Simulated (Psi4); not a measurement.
# HSE06/cc-pVDZ run of C2H6S2 (dimethyl disulfide), part 2 of 2

Psi4 1.11. The steps go on from the part before.

### 3 The triplet: energy and forces at UHSE06/cc-pVDZ

Input file c2h6s2.json:

```json
{
 "schema_name": "qcschema_input",
 "schema_version": 1,
 "molecule": {
  "schema_name": "qcschema_molecule",
  "schema_version": 2,
  "symbols": ["C", "S", "S", "C", "H", "H", "H", "H", "H", "H"],
  "geometry": [-1.98666907, 2.83799069, -0.59942113, 1.39915322, 2.56379143, -0.29082885, 1.82887694, -0.22620022, 2.29960772, 1.72947735, -3.07004906, 0.41933023, -2.80699919, 1.12476499, -1.39537377, -2.84611652, 3.26261215, 1.22208588, -2.32190649, 4.40778619, -1.89785195, 2.07076189, -4.63474229, 1.72229639, -0.11602918, -3.3223275, -0.45958139, 3.20610934, -3.04038036, -1.01440498],
  "molecular_charge": 0,
  "molecular_multiplicity": 3,
  "fix_symmetry": "c1"
 },
 "driver": "gradient",
 "model": {
  "method": "hse06",
  "basis": "cc-pVDZ"
 },
 "keywords": {
  "reference": "uks",
  "puream": true,
  "e_convergence": 1e-09,
  "d_convergence": 1e-08,
  "scf_type": "pk",
  "dft_radial_points": 99,
  "dft_spherical_points": 590,
  "maxiter": 200,
  "scf_properties": ["WIBERG_LOWDIN_INDICES", "MAYER_INDICES", "MULLIKEN_CHARGES"]
 }
}
```

Started as:

```
$ psi4 --qcschema c2h6s2.json -n 1 --memory 1600MB
```

stdout:

```text
Psi4 1.11 release

gradient() will perform analytic gradient computation.

   => Loading Basis Set <=

    Name: CC-PVDZ
    Role: ORBITAL
    Keyword: BASIS

         ---------------------------------------------------------
                                   SCF
                              UKS Reference
                        1 Threads,   1525 MiB Core
         ---------------------------------------------------------

  ==> Geometry <==

    Molecular point group: c1
    Full point group: C1

    Geometry (in Bohr), charge = 0, multiplicity = 3:

       Center              X                  Y                   Z               Mass
    ------------   -----------------  -----------------  -----------------  -----------------
         C           -3.021706599164     2.096075574095    -1.240190750336    12.000000000000
         S            0.364115690836     1.821876314095    -0.931598470336    31.972071174400
         S            0.793839410836    -0.968115335905     1.658838099664    31.972071174400
[... 6 lines of this table left out ...]
         H            2.171071810836    -3.782295475905    -1.655174600336     1.007825032230

  Running in c1 symmetry.

  Rotational constants: A =      0.27803  B =      0.09322  C =      0.08561 [cm^-1]
  Rotational constants: A =   8335.05347  B =   2794.75489  C =   2566.41725 [MHz]
  Nuclear repulsion =  223.208565161918358

  Charge       = 0
  Multiplicity = 3
  Electrons    = 50
  Nalpha       = 26
  Nbeta        = 24

  ==> Algorithm <==

  SCF Algorithm Type is PK.
  DIIS enabled.
  MOM disabled.
  Fractional occupation disabled.
  Guess Type is SAD.
  Energy threshold   = 1.00e-09
  Density threshold  = 1.00e-08
  Integral threshold = 1.00e-12

  ==> Primary Basis <==

  Basis Set: CC-PVDZ
    Blend: CC-PVDZ
    Number of shells: 46
    Number of basis functions: 94
    Number of Cartesian functions: 98
    Spherical Harmonics?: true
    Max angular momentum: 2

  ==> DFT Potential <==

   => LibXC <=

    Version 7.1.2

   => Composite Functional: HSE06 <=

    HSE06 Hyb-GGA Exchange-Correlation Functional

    Deriv               =              1
    GGA                 =           TRUE
    Meta                =          FALSE

    Exchange Hybrid     =           TRUE
    MP2 Hybrid          =          FALSE

   => Exchange Functionals <=

    1.0000   short-range part of the PBE (default w=0 gives PBEh) [omega = 0.1100]
    -0.2500   short-range part of the PBE (default w=0 gives PBEh) [omega = 0.1100]

   => Exact (HF) Exchange <=

    -0.2500            HF,LR [omega = 0.1100]
    0.2500               HF

   => Correlation Functionals <=

    1.0000   Perdew, Burke & Ernzerhof

   => LibXC Density Thresholds  <==

    XC_HYB_GGA_XC_HSE06:  1.00E-15

   => Molecular Quadrature <=

    Radial Scheme          =       TREUTLER
    Pruning Scheme         =           NONE
    Nuclear Scheme         =       TREUTLER

    Blocking Scheme        =         OCTREE
    BS radius alpha        =              1
    Pruning alpha          =              1
    Radial Points          =             99
    Spherical Points       =            590
    Total Points           =         546604
    Total Blocks           =           3868
    Max Points             =            256
    Max Functions          =             94
    Weights Tolerance      =       1.00E-15

  ==> Integral Setup <==

  Using in-core PK algorithm.
   Calculation information:
      Number of atoms:                  10
      Number of AO shells:              46
      Number of primitives:            174
      Number of atomic orbitals:        98
      Number of basis functions:        94

      Integral cutoff                 1.00e-12
      Number of threads:                 1

  Performing in-core PK
  Using 29911035 doubles for integral storage.
  We computed 557411 shell quartets total.
  Whereas there are 584821 unique shell quartets.

  Computing range-separated integrals for PK
  We computed 557411 wK shell quartets total.
  Whereas there are 584821 wK unique shell quartets.

  ==> DiskJK: Disk-Based J/K Matrices <==

    J tasked:                  Yes
    K tasked:                  Yes
    wK tasked:                 Yes
    Omega:               1.100E-01
    Memory [MiB]:              595
    Schwarz Cutoff:          1E-12

  Cached 33.4% of DFT collocation blocks in 0.413 [GiB].

  Minimum eigenvalue in the overlap matrix is 1.1501487153E-02.
  Reciprocal condition number of the overlap matrix is 2.3475219494E-03.
    Using symmetric orthogonalization.

  ==> Pre-Iterations <==

  SCF Guess: Superposition of Atomic Densities via on-the-fly atomic UHF (no occupation information).

   -------------------------
    Irrep   Nso     Nmo
   -------------------------
     A         94      94
   -------------------------
    Total      94      94
   -------------------------

  ==> Iterations <==

                        Total Energy        Delta E     RMS |[F,P]|

   @UKS iter SAD:  -875.50261141071621   -8.75503e+02   0.00000e+00
   @UKS iter   1:  -875.43021949086847    7.23919e-02   7.71652e-03 DIIS/ADIIS
   @UKS iter   2:  -875.27016678893415    1.60053e-01   9.19597e-03 DIIS/ADIIS
   @UKS iter   3:  -875.70956062038522   -4.39394e-01   9.99509e-04 DIIS/ADIIS
   @UKS iter   4:  -875.71491364744020   -5.35303e-03   3.19616e-04 DIIS/ADIIS
   @UKS iter   5:  -875.71555631817546   -6.42671e-04   8.81013e-05 DIIS
   @UKS iter   6:  -875.71561246221768   -5.61440e-05   2.07586e-05 DIIS
   @UKS iter   7:  -875.71562147427869   -9.01206e-06   2.03465e-05 DIIS
   @UKS iter   8:  -875.71562409362787   -2.61935e-06   1.54609e-05 DIIS
   @UKS iter   9:  -875.71562614215338   -2.04853e-06   2.91477e-06 DIIS
   @UKS iter  10:  -875.71562632557277   -1.83419e-07   6.80533e-07 DIIS
   @UKS iter  11:  -875.71562633316989   -7.59712e-09   1.92788e-07 DIIS
   @UKS iter  12:  -875.71562633374481   -5.74914e-10   7.89544e-08 DIIS
   @UKS iter  13:  -875.71562633381518   -7.03722e-11   3.85210e-08 DIIS
   @UKS iter  14:  -875.71562633380165    1.35287e-11   1.80822e-08 DIIS
   @UKS iter  15:  -875.71562633391329   -1.11640e-10   7.92432e-09 DIIS
  Energy and wave function converged.
[... 8 lines left out ...]
   @Spin Contamination Metric:   7.117987356E-03
   @S^2 Expected:                2.000000000E+00
   @S^2 Observed:                2.007117987E+00
   @S   Expected:                1.000000000E+00
   @S   Observed:                1.000000000E+00
[... 37 lines left out ...]
    Final Occupation by Irrep:
[... 6 lines left out ...]
  @UKS Final Energy:  -875.71562633391329
[... 3 lines left out ...]
    Nuclear Repulsion Energy =            223.2085651619183579
    One-Electron Energy =               -1650.3580266165563444
    Two-Electron Energy =                 600.7462330053371034
    DFT Exchange-Correlation Energy =     -49.3123978846123876
    Empirical Dispersion Energy =           0.0000000000000000
    VV10 Nonlocal Energy =                  0.0000000000000000
    Total Energy =                       -875.7156263339132920
[... 23 lines left out ...]
 Dipole X            :          3.7697264           -4.4607244           -0.6909980
 Dipole Y            :          2.7793407           -3.2889335           -0.5095928
 Dipole Z            :          2.3674672           -2.8013943           -0.4339271
[... 87 lines left out ...]
  Wiberg Bond Indices using Orthogonal Lowdin Orbitals:

  Total Bond Index:
  Irrep: 1 Size: 10 x 10

                 1                   2                   3                   4                   5

    1     0.00000000000000     1.21722872998023     0.07853217922907     0.00502919498308     0.97749571454578
    2     1.21722872998023     0.00000000000000     1.41663489385650     0.07853241704467     0.05058692852250
    3     0.07853217922907     1.41663489385650     0.00000000000000     1.21732598217028     0.00965153310885
[... 6 lines of this table left out ...]
   10     0.00109055715944     0.02092948517140     0.05221089913724     0.97129791450856     0.00029599167331

                 6                   7                   8                   9                  10

    1     0.97130969419561     0.97518672011745     0.00053518033013     0.00195124440003     0.00109055715944
    2     0.05220586998026     0.05545324494013     0.01583564571009     0.00965656257711     0.02092948517140
    3     0.02093051502407     0.01583295172554     0.05546575790366     0.05059554209437     0.05221089913724
[... 6 lines of this table left out ...]
   10     0.00035115779386     0.00017307144488     0.03979538367440     0.04095755528308     0.00000000000000

  Alpha Contribution:
  Irrep: 1 Size: 10 x 10

                 1                   2                   3                   4                   5

    1     0.00000000000000     0.62532429562969     0.03751473227764     0.00209941535445     0.49141513122332
    2     0.62532429562969     0.00000000000000     0.44364794815742     0.03751272890918     0.02650308640724
    3     0.03751473227764     0.44364794815742     0.00000000000000     0.62537417588330     0.00335262058460
[... 6 lines of this table left out ...]
   10     0.00044547238272     0.00828443758082     0.02967889312406     0.48977785934725     0.00007712524419

                 6                   7                   8                   9                  10

    1     0.48977820896024     0.49119274891267     0.00027602135865     0.00086572559519     0.00044547238272
    2     0.02967738641800     0.03076429395490     0.00791490320127     0.00335434511864     0.00828443758082
    3     0.00828962154538     0.00791457408932     0.03077112408180     0.02650783885539     0.02967889312406
[... 6 lines of this table left out ...]
   10     0.00007974042220     0.00013780443831     0.02043502971315     0.02047552200146     0.00000000000000

  Beta Contribution:
  Irrep: 1 Size: 10 x 10

                 1                   2                   3                   4                   5

    1     0.00000000000000     0.59190443435054     0.04101744695143     0.00292977962863     0.48608058332246
    2     0.59190443435054     0.00000000000000     0.97298694569907     0.04101968813550     0.02408384211526
    3     0.04101744695143     0.97298694569907     0.00000000000000     0.59195180628699     0.00629891252425
[... 6 lines of this table left out ...]
   10     0.00064508477672     0.01264504759058     0.02253200601318     0.48152005516131     0.00021886642912

                 6                   7                   8                   9                  10

    1     0.48153148523537     0.48399397120478     0.00025915897148     0.00108551880485     0.00064508477672
    2     0.02252848356227     0.02468895098523     0.00792074250882     0.00630221745847     0.01264504759058
    3     0.01264089347869     0.00791837763622     0.02469463382186     0.02408770323899     0.02253200601318
[... 6 lines of this table left out ...]
   10     0.00027141737166     0.00003526700658     0.01936035396125     0.02048203328162     0.00000000000000

  Atomic Valences:

 #  #
 Irrep: 1
      1:    4.228359214940837
      2:    2.917063777782889
      3:    2.917180254249580
      4:    4.228411694002135
      5:    1.123704835616959
      6:    1.127117699682731
      7:    1.128664088401430
      8:    1.128678653885245
      9:    1.123685806681014
     10:    1.127102015846189

	total time  =         85 seconds =       1.42 minutes

         ------------------------------------------------------------
                                   SCF GRAD
         ------------------------------------------------------------

  ==> Geometry <==

    Molecular point group: c1
    Full point group: C1

    Geometry (in Bohr), charge = 0, multiplicity = 3:

       Center              X                  Y                   Z               Mass
    ------------   -----------------  -----------------  -----------------  -----------------
         C           -3.021706599164     2.096075574095    -1.240190750336    12.000000000000
         S            0.364115690836     1.821876314095    -0.931598470336    31.972071174400
         S            0.793839410836    -0.968115335905     1.658838099664    31.972071174400
[... 6 lines of this table left out ...]
         H            2.171071810836    -3.782295475905    -1.655174600336     1.007825032230

  Nuclear repulsion =  223.208565161918358

  ==> Basis Set <==

  Basis Set: CC-PVDZ
    Blend: CC-PVDZ
    Number of shells: 46
    Number of basis functions: 94
    Number of Cartesian functions: 98
    Spherical Harmonics?: true
    Max angular momentum: 2

  ==> DirectJKGrad: Integral-Direct SCF Gradients <==

    Gradient:                    1
    J tasked:                  Yes
    K tasked:                  Yes
    wK tasked:                 Yes
    Omega:               1.100E-01
    Integrals threads:           1
    Schwarz Cutoff:          1E-12

  ==> DFT Potential <==

   => LibXC <=

    Version 7.1.2

   => Composite Functional: HSE06 <=

    HSE06 Hyb-GGA Exchange-Correlation Functional

    Deriv               =              1
    GGA                 =           TRUE
    Meta                =          FALSE

    Exchange Hybrid     =           TRUE
    MP2 Hybrid          =          FALSE

   => Exchange Functionals <=

    1.0000   short-range part of the PBE (default w=0 gives PBEh) [omega = 0.1100]
    -0.2500   short-range part of the PBE (default w=0 gives PBEh) [omega = 0.1100]

   => Exact (HF) Exchange <=

    -0.2500            HF,LR [omega = 0.1100]
    0.2500               HF

   => Correlation Functionals <=

    1.0000   Perdew, Burke & Ernzerhof

   => LibXC Density Thresholds  <==

    XC_HYB_GGA_XC_HSE06:  1.00E-15

   => Molecular Quadrature <=

    Radial Scheme          =       TREUTLER
    Pruning Scheme         =           NONE
    Nuclear Scheme         =       TREUTLER

    Blocking Scheme        =         OCTREE
    BS radius alpha        =              1
    Pruning alpha          =              1
    Radial Points          =             99
    Spherical Points       =            590
    Total Points           =         546604
    Total Blocks           =           3868
    Max Points             =            256
    Max Functions          =             94
    Weights Tolerance      =       1.00E-15

  -Total Gradient:
     Atom            X                  Y                   Z
    ------   -----------------  -----------------  -----------------
       1       -0.003418494179     0.002156474754     0.019308805761
       2        0.013611351413    -0.116587712780     0.083428935907
       3       -0.034191540227     0.101381927600    -0.096369844287
[... 6 lines of this table left out ...]
      10       -0.004962170903    -0.004753446024     0.004682291005

	total time  =         55 seconds =       0.92 minutes

    Psi4 run time: 0:02:19.71
```

Run time: 2.4 min. Hardware: 1 thread of Intel Xeon Platinum 8488C (Sapphire Rapids), shared host; peak memory 0.99 GiB.

### 4 What came out

This closing draws on all 2 parts.

Level: HSE06/cc-pVDZ.

| quantity | value |
| --- | --- |
| singlet: total energy | -875.87638 Eh |
| singlet: dipole moment | 2.07 D |
| singlet: HOMO energy | -6.23 eV |
| singlet: LUMO energy | -0.27 eV |
| singlet: HOMO–LUMO gap | 5.96 eV |
| triplet: total energy | -875.71563 Eh |
| triplet: dipole moment | 2.45 D |
| triplet: HOMO energy (highest over α and β) | -1.88 eV |
| triplet: ⟨S²⟩ | 2.007 |
| triplet: largest force on an atom | 7.405 eV/Å |
| vertical energy of the triplet above the singlet | 4.374 eV |

What this shows: At this shape the triplet lies 4.37 eV (422 kJ/mol) above the singlet.
